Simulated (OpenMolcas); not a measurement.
# RI-MP2/Ahlrichs_VTZ (Cholesky decomposition) run of CH3NO (formaldoxime)

Aim: the energy change on altering one bond length of CH3NO (formaldoxime) at RI-MP2/Ahlrichs_VTZ (Cholesky decomposition), from 2 runs. 

The results are computed with OpenMolcas 26.06.

14 further runs of the same task are left out: 2 that didn't finish, 12 set aside as unsound or not needed.

**1. The molecule**

CH3NO: 6 atoms, total charge 0, spin state singlet. SMILES: `C=NO`. Geometry: relaxed at GFN2-xTB. This is one conformer, not always the lowest.

Bond lengths: C1–N2 1.256 Å, N2–O3 1.388 Å, C1–H4 1.076 Å, C1–H5 1.086 Å, O3–H6 0.968 Å. Angles: C1–N2–O3 116.0°, N2–C1–H4 116.5°, N2–C1–H5 124.3°, N2–O3–H6 104.7°, H4–C1–H5 119.2°.

**2. A single-point energy at RI-MP2/Ahlrichs_VTZ (Cholesky decomposition)**

test.input

```
>>> EXPORT MOLCAS_PRINT=2

&GATEWAY
 BasisSet
 C.Ahlrichs_VTZ....
 C1 -0.646970 0.287100 -0.538110 angstrom
 End of Basis
 BasisSet
 N.Ahlrichs_VTZ....
 N2 -0.049470 -0.553420 0.178870 angstrom
 End of Basis
 BasisSet
 O.Ahlrichs_VTZ....
 O3 1.120090 -0.115520 0.784220 angstrom
 End of Basis
 BasisSet
 H.Ahlrichs_VTZ....
 H4 -1.555160 -0.043500 -1.010430 angstrom
 H5 -0.304790 1.305140 -0.702260 angstrom
 H6 1.436290 -0.879800 1.287700 angstrom
 End of Basis

&SEWARD
 Low

&SCF
 PrOrbitals=0

&MBPT2
 Frozen=3
```

Command:

```console
$ export MOLCAS_MEM=1860
$ pymolcas test.input > test.log
```

What it wrote:

```text
--- Start Module: gateway ---
[...]
--- Stop Module: gateway /rc=_RC_ALL_IS_WELL_ ---
[...]
      Basis functions           54
[...]
--- Start Module: scf ---
[...]
       Convergence after  11 Iterations
[...]
::    Total SCF energy                               -168.8236873015
[...]
      Total spin, S                                     0.0000000000
[...]
      Total electronic charge=   24.000000
      Total            charge=   -0.000000
[...]
      Dipole Moment (debye):
      Origin of the operator (angstrom)=    0.2006   -0.1281    0.1813
                   X= -4.6934E-01               Y=  9.0640E-02               Z= -3.4059E-01           Total=  5.8694E-01
      Quadrupole Moment (debye*angstrom):
[...]
--- Stop Module: scf /rc=_RC_ALL_IS_WELL_ ---
--- Start Module: mbpt2 ---
[...]
WARNING!
Default frozen orbitals as non valence orbitals is overwritten by user input.
Default values:   3
[...]
       Reference weight ( Cref**2 )         =        0.88744
::    Total MBPT2 energy                             -169.1819707223
[...]
--- Stop Module: mbpt2 /rc=_RC_ALL_IS_WELL_ ---
[...]
```

Run time: 1.7 s. Hardware: 1 thread of Arm Neoverse V2, shared host; peak memory 0.22 GiB.

**3. The distorted shape, same level**

test.inp

```
* CH3NO RI-MP2
>>> EXPORT MOLCAS_PRINT=2

&GATEWAY
  BasisSet
  C.Ahlrichs_VTZ....
  C1 -0.732515 0.032589 -0.497072 angstrom
  End of Basis
  BasisSet
  N.Ahlrichs_VTZ....
  N2 -0.135015 -0.807931 0.219908 angstrom
  End of Basis
  BasisSet
  O.Ahlrichs_VTZ....
  O3 1.034545 -0.370031 0.825258 angstrom
  End of Basis
  BasisSet
  H.Ahlrichs_VTZ....
  H4 -1.640705 -0.298011 -0.969392 angstrom
  H5 -0.304790 1.305140 -0.702260 angstrom
  H6 1.350745 -1.134311 1.328738 angstrom
  End of Basis

&SEWARD
  Low

&SCF
  PrOrbitals = 0

&MBPT2
  Frozen = 3
```

Command:

```console
$ export MOLCAS_MEM=1860
$ pymolcas test.inp > test.log
```

What it wrote:

```text
--- Start Module: gateway ---
[...]
--- Stop Module: gateway /rc=_RC_ALL_IS_WELL_ ---
[...]
      Basis functions           54
[...]
--- Start Module: scf ---
[...]
       Convergence after  11 Iterations
[...]
::    Total SCF energy                               -168.7898802261
[...]
      Total spin, S                                     0.0000000000
[...]
      Total electronic charge=   24.000000
      Total            charge=   -0.000000
[...]
      Dipole Moment (debye):
      Origin of the operator (angstrom)=    0.1170   -0.3769    0.2214
                   X= -4.7782E-01               Y= -3.7190E-02               Z= -2.9720E-01           Total=  5.6393E-01
      Quadrupole Moment (debye*angstrom):
[...]
--- Stop Module: scf /rc=_RC_ALL_IS_WELL_ ---
--- Start Module: mbpt2 ---
[...]
WARNING!
Default frozen orbitals as non valence orbitals is overwritten by user input.
Default values:   3
[...]
       Reference weight ( Cref**2 )         =        0.88232
::    Total MBPT2 energy                             -169.1548522417
[...]
--- Stop Module: mbpt2 /rc=_RC_ALL_IS_WELL_ ---
[...]
```

Run time: 1.7 s. Hardware: 1 thread of Arm Neoverse V2, shared host; peak memory 0.22 GiB.

**4. Outcome**

Level: RI-MP2/Ahlrichs_VTZ (Cholesky decomposition), 3 core orbitals frozen.

| quantity | value |
| --- | --- |
| first shape: total energy | -169.18197 Eh |
| first shape: dipole moment (mean-field density) | 0.59 D |
| first shape: HOMO energy (Hartree–Fock orbitals) | -11.26 eV |
| first shape: LUMO energy (Hartree–Fock orbitals) | 3.61 eV |
| first shape: HOMO–LUMO gap (Hartree–Fock orbitals) | 14.87 eV |
| first shape: correlation energy (3 core orbitals frozen) | -358.3 mEh |
| distorted shape: total energy | -169.15485 Eh |
| distorted shape: dipole moment (mean-field density) | 0.56 D |
| distorted shape: HOMO energy (Hartree–Fock orbitals) | -11.33 eV |
| distorted shape: LUMO energy (Hartree–Fock orbitals) | 3.59 eV |
| distorted shape: HOMO–LUMO gap (Hartree–Fock orbitals) | 14.91 eV |
| distorted shape: correlation energy (3 core orbitals frozen) | -365.0 mEh |
| energy change with the C1–H5 bond stretched from 1.086 to 1.358 Å | 0.738 eV |

What this shows: With the C1–H5 bond stretched from 1.086 to 1.358 Å the energy rises by 0.74 eV (71.2 kJ/mol). The first shape isn't relaxed at this level, so the change isn't measured from a minimum.
